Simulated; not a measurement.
**Tetradymite Bi₂Te₃**

All values below come from PBE (plane waves, PAW).

Cell: relaxed at this level.

```json
{
  "interlayer_binding_energy": "2.3 meV/Å²",
  "layer_repeat_distance": "10.698 Å",
  "gap_between_the_layers": "3.154 Å"
}
```

Note: the cell comes from a level without a dispersion term, which matters for the spacing of layers, chains or molecules.

Spin–orbit coupling is not included; it can shift volumes and moduli of such heavy elements.

Computed values are for the static lattice.

Cost on a shared machine: very roughly 11 core-minutes.
